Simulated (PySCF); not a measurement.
**PH3S (SMILES [PH3]=S): levels of theory compared**

We compute a comparison of 6 runs (SVWN5/STO-6G, CCSDT(Q)/STO-6G, CCSDT/STO-6G, CCSDTQ/STO-6G, QCISD(T)/STO-6G, FCI/STO-6G) of PH3S. 

The calculation is run with PySCF 2.14.0.

## Step 1: The molecule

PH3S: 5 atoms, total charge 0, spin state singlet. As SMILES, `[PH3]=S`. The P1–H5 distance was set to 2.510 Å, away from the relaxed value. At this shape the atoms don't form one bonded unit as the SMILES string has it.

Bond lengths: P1–S2 1.914 Å, P1–H3 1.394 Å, P1–H4 1.394 Å. Angles: S2–P1–H3 118.2°, S2–P1–H4 118.2°, H3–P1–H4 99.6°.

## Step 2: A single-point energy at SVWN5/STO-6G (run 1)

Contents of calc.py:

```python
from pyscf import gto, dft

mol = gto.M(
    atom='''
P       -0.329501      -0.941754       0.513188
S        0.924269      -1.876294       1.616788
H       -1.504261      -0.473224       1.100068
H       -0.869891      -1.611734      -0.583662
H        0.429710       1.162380      -0.624270
''',
    verbose=4,
    max_memory=1860,
    basis='sto-6g',
    charge=0,
)

mf = dft.RKS(mol, xc='svwn')
mf.conv_tol = 1e-10
mf.grids.level = 5
mf.kernel()
if not mf.converged:
    mf = mf.newton().run(mf.mo_coeff, mf.mo_occ)

energy = mf.e_tot
print('E = %.10f Eh' % energy)
```

On the command line:

```sh
$ OMP_NUM_THREADS=1 python calc.py
```

Output:

```text
PySCF version 2.14.0

[... 83 lines left out ...]
converged SCF energy = -735.768313942598
E = -735.7683139426 Eh
```

It took 2.6 s on 1 thread of Arm Neoverse V2, shared host; peak memory 0.14 GiB.

## Step 3: A single-point energy at CCSDT(Q)/STO-6G (run 2)

Contents of mol.xyz:

```xyz
5

P     -0.329501    -0.941754     0.513188
S      0.924269    -1.876294     1.616788
H     -1.504261    -0.473224     1.100068
H     -0.869891    -1.611734    -0.583662
H      0.429710     1.162380    -0.624270
```

Contents of input.py:

```python
from pyscf import gto, scf, cc

mol = gto.M(
    atom='mol.xyz',
    max_memory=1860,
    basis='sto-6g',
    spin=0,
    verbose=3,
)

mf = scf.RHF(mol)
mf.conv_tol = 1e-10
mf.kernel()
if not mf.converged:
    mf = mf.newton().run(mf.mo_coeff, mf.mo_occ)

mycc = cc.CCSDT(mf, frozen=10)
mycc.kernel()
e_bracket, e_q = mycc.ccsdt_q()
etot = mycc.e_tot + e_q
print(f'total energy: {etot:.8f} hartree')
```

On the command line:

```sh
$ OMP_NUM_THREADS=1 python input.py
```

Output:

```text
converged SCF energy = -737.159280778637
_make_eris_incore_RCCSDT

WARN: A large `blksize` is being used, which may cause large memory consumption
      for storing contraction intermediates. If memory is sufficient, consider using
      `pyscf.cc.rccsdt_highm.RCCSDT` instead.

RCCSDT converged
E(RCCSDT) = -737.3630364797759   E_corr = -0.2037557011389027
E_corr(same-spin) = -0.0125905452921592
E_corr(oppo-spin) = -0.191165155846744
_make_eris_incore_RCCSDT
total energy: -737.36303851 hartree
```

It took 1.4 s on 1 thread of Arm Neoverse V2, shared host; peak memory 0.1 GiB.

Runs 3 to 4 aren't shown in full; the table further down has their settings and results.

## Step 4: A single-point energy at QCISD(T)/STO-6G (run 5)

Contents of job.py:

```python
from pyscf import gto, cc

system = gto.M(
    atom='''
P       -0.329501      -0.941754       0.513188
S        0.924269      -1.876294       1.616788
H       -1.504261      -0.473224       1.100068
H       -0.869891      -1.611734      -0.583662
H        0.429710       1.162380      -0.624270
''',
    max_memory=1860,
    basis='sto-6g',
    verbose=3,
    spin=0,
)

mf = system.RHF()
mf.conv_tol = 1e-10
mf.kernel()
if not mf.converged:
    mf = mf.newton().run(mf.mo_coeff, mf.mo_occ)

mycc = cc.QCISD(mf, frozen=10)
mycc.kernel()
e_t = mycc.qcisd_t()
energy = mycc.e_tot + e_t
print('E(%s) = %.9f' % ('QCISD(T)', energy))
```

On the command line:

```sh
$ OMP_NUM_THREADS=1 python job.py
```

Output:

```text
converged SCF energy = -737.159280778637
E(QCISD) = -737.351176491263  E_corr = -0.1918957126260186
QCISD(T) correction = -0.0133165930780214
E(QCISD(T)) = -737.364493084
```

Run time: 0.86 s. Hardware: 1 thread of Arm Neoverse V2, shared host; peak memory 0.12 GiB.

## Step 5: A single-point energy at FCI/STO-6G (run 6)

Contents of run.py:

```python
from pyscf import gto, mcscf

mol = gto.M(
    atom='''
P     -0.622667    -1.779657     0.969785
S      1.746615    -3.545682     3.055287
H     -2.842641    -0.894264     2.078827
H     -1.643856    -3.045736    -1.102961
H      0.812034     2.196580    -1.179699
''',
    basis='sto-6g',
    max_memory=1860,
    unit='bohr',
    verbose=3,
)

hf = mol.RHF()
hf.conv_tol = 1e-10
hf.kernel()
if not hf.converged:
    hf = hf.newton().run(hf.mo_coeff, hf.mo_occ)

cas = mcscf.CASCI(hf, hf.mo_coeff.shape[-1] - 10, (mol.nelec[0] - 10, mol.nelec[1] - 10))  # full CI above the frozen core
cas.fix_spin_(ss=0.0)
cas.kernel()
e_final = cas.e_tot
print('E = %.10f Eh' % e_final)
```

On the command line:

```sh
$ OMP_NUM_THREADS=1 python run.py
```

Output:

```text
converged SCF energy = -737.159280797431
CASCI E = -737.363068436183  E(CI) = -34.4182704171308  S^2 = 0.0000000
E = -737.3630684362 Eh
```

It took 2.8 s on 1 thread of Arm Neoverse V2, shared host; peak memory 0.14 GiB.

## Step 6: Overview of the runs

```tsv
run	level	integration grid	frozen core orbitals	energy (Eh)	dipole moment (D) of the reference	HOMO energy (eV)	LUMO energy (eV)	wall time
1	SVWN5/STO-6G	5	–	-735.768314	2.14	-1.84	-0.15	2.6 s
2	CCSDT(Q)/STO-6G	–	10	-737.363039	2.62	-4.36	2.88	1.4 s
3	CCSDT/STO-6G	–	10	-737.363036	2.62	-4.36	2.88	1.1 s
4	CCSDTQ/STO-6G	–	10	-737.363073	2.62	-4.36	2.88	6.3 s
5	QCISD(T)/STO-6G	–	10	-737.364493	2.62	-4.36	2.88	0.86 s
6	FCI/STO-6G	–	10	-737.363068	2.62	-4.36	2.88	2.8 s
```

## Step 7: What came out

```
                                           quantity          value
                                run 6: total energy  -737.36307 Eh
        run 6: dipole moment (Hartree–Fock density)         2.62 D
         run 6: HOMO energy (Hartree–Fock orbitals)       -4.36 eV
         run 6: LUMO energy (Hartree–Fock orbitals)        2.88 eV
       run 6: HOMO–LUMO gap (Hartree–Fock orbitals)        7.24 eV
run 6: correlation energy (10 core orbitals frozen)     -203.8 mEh
```

In words: Against full CI in this basis: CCSDT(Q) +0.0 mEh; CCSDT +0.0 mEh; CCSDTQ -0.0 mEh; QCISD(T) -1.4 mEh. In runs 2, 3, 4, 5 the T1 diagnostic is large, so a single reference may not serve. In runs 1, 2, 3, 4, 5, 6 the basis is minimal, so dipoles, gaps and forces are rough. All runs together took 15 s, the longest 6.3 s.
